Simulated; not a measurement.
# Worked example: C4H9FO + SiH3(SiH2) → C4H9O + SiH2(SiH3)F

Species: C4H9FO `CCOCCF`, singlet; SiH3(SiH2), doublet; C4H9O `[CH2]COCC`, doublet; SiH2(SiH3)F, singlet. A radical takes F: the energy is the difference in strength between the C–F bond broken and the Si–F bond made.

Shapes, held fixed at every level: PBE0-D4/def2-TZVP. Flexible molecules stand in one conformer, not always the lowest. Programs: an electronic-structure code. Electronic energies: no zero-point or thermal term.

At CCSD(T)/CBS estimate; 1 Eh = 2625.50 kJ/mol:

```
    species  energy (Eh)
     C4H9FO  -332.572611
 SiH3(SiH2)  -581.093668
      C4H9O  -232.714055
SiH2(SiH3)F  -681.000670
```

Task: Work out ΔE of the reaction at this level.

Result: 
1. Products less reactants: (-232.714055) + (-681.000670) − [(-332.572611) + (-581.093668)] = -0.048446 Eh = -127.2 kJ/mol.

Other levels give -126.1 (r2SCAN-D4/def2-TZVPP) to -107.4 kJ/mol (PBE-D4/def2-TZVPP). No measured value is set beside it here. Open shells run unrestricted. The CBS estimate extrapolates MP2 from def2-TZVPP and def2-QZVPP and adds CCSD(T) − MP2 in the triple-zeta set, cores frozen.

Cost: 27 of the runs behind this (inputs of 7 to 15 atoms) took 1.4 s to 6.7 min of wall time each (median 7 s), on 2 to 8 threads of AMD EPYC 7R13 or Arm Neoverse V1 (where recorded), plus one NVIDIA H100 GPU for 6 of the runs. Some hosts and some GPUs were shared, so the times are rough. The program was a development build.
